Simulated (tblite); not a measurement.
Compound: C₅H₆F (doublet state).
Z-matrix (Å and degrees, GFN2-xTB geometry), rows numbered from 1:
```
C 
C   1  1.5237
F   2  1.3932  1  108.98
C   2  1.4630  1  111.81  3  -121.29
C   4  1.2865  2  159.24  1     9.84
C   5  1.4822  4   69.63  2   177.41
H   1  1.0871  2  109.78  3   -56.34
H   1  1.0869  2  109.57  3    63.52
H   1  1.0857  2  109.59  3  -176.70
H   2  1.1018  1  111.21  3   115.23
H   6  1.0832  4  117.83  5  -107.75
H   6  1.0822  4  118.63  5   106.24
```

Structure optimised with GFN2-xTB, isolated species. This method treats the open shell by occupation alone, without spin polarisation.

Masses are those of the commonest isotopes; rigid-rotor values at the optimised geometry. The values belong to one conformer with, in the numbering `[CH3:1][C@H:2]([F:3])[C:4]1=[C:5][CH2:6]1`, C1–C2–C4–C5 10°.

(1) Give the principal moments of inertia and the rotational constants in cm⁻¹.

(2) Classify the top.

(3) What does the inertial defect say?

(4) Give the other two planar moments, Paa and Pbb, and the rms extents of the mass along the axes.

(5) Give the coordinates in the principal-axis frame, origin at the centre of mass.

(6) Where do the levels up to J = 2 lie, in cm⁻¹?

## Answers

(1) Ia = 72.99, Ib = 193.11, Ic = 242.50 u·Å²; 505379 MHz·u·Å²/I gives 6924, 2617 and 2084 MHz, that is A = 0.23095, B = 0.08730, C = 0.06952 cm⁻¹.

(2) An asymmetric top. Ray's parameter κ = (2B − A − C)/(A − C) = -0.780; −1 is the prolate and +1 the oblate limit.

(3) Not planar: Δ = Ic − Ia − Ib = -23.60 u·Å². For a rigid frame Δ = −2 Σ m c², so Σ m c² = 11.80 u·Å² lies off the ab plane: 5.27 from hydrogen and 6.52 from heavier atoms. The atom farthest from that plane is 1.47 Å away.

(4) Paa = Σ m a² = (Ib + Ic − Ia)/2 = 181.31 and Pbb = Σ m b² = (Ia + Ic − Ib)/2 = 61.19 u·Å². With the mass M = 85.05 u, the rms extents √(P/M) along a, b and c are 1.46, 0.85, 0.37 Å.

(5) The sense of each axis is arbitrary; atoms in the order of the calculation.
```tsv
atom	mass (u)	a (Å)	b (Å)	c (Å)
C1	12.000	-1.644	-1.138	0.023
C2	12.000	-0.747	0.035	0.398
F3	18.998	-1.194	1.177	-0.263
C4	12.000	0.651	-0.218	0.051
C5	12.000	1.676	-0.797	-0.468
C6	12.000	2.084	0.444	0.233
H7	1.008	-2.679	-0.900	0.256
H8	1.008	-1.556	-1.338	-1.042
H9	1.008	-1.341	-2.021	0.577
H10	1.008	-0.833	0.275	1.470
H11	1.008	2.541	0.399	1.214
H12	1.008	2.322	1.332	-0.338
```

(6) Above 0(0,0):
J = 1: 1(0,1) 0.1568, 1(1,1) 0.3005, 1(1,0) 0.3183
J = 2: 2(0,2) 0.4689, 2(1,2) 0.5963, 2(1,1) 0.6497, 2(2,1) 1.0806, 2(2,0) 1.0822
The levels of one J sum to (2J + 1)J(J + 1)(A + B + C)/3.

For this open shell read J as N, the rotation without spin; fine and hyperfine splittings come on top. Its GFN2-xTB frequencies are all real (lowest 46 cm⁻¹). No vibrational averaging or centrifugal distortion is included, and the geometry carries the error of its method.

These are computed values.

Wall-clock times with 12 atoms in the input: GFN2-xTB harmonic vibrations run, 0.17 s; GFN2-xTB geometry optimisation, 0.33 s. They ran on one thread of Arm Neoverse V2. This isn't a like-for-like benchmark. The hosts were shared, so the times are rough.
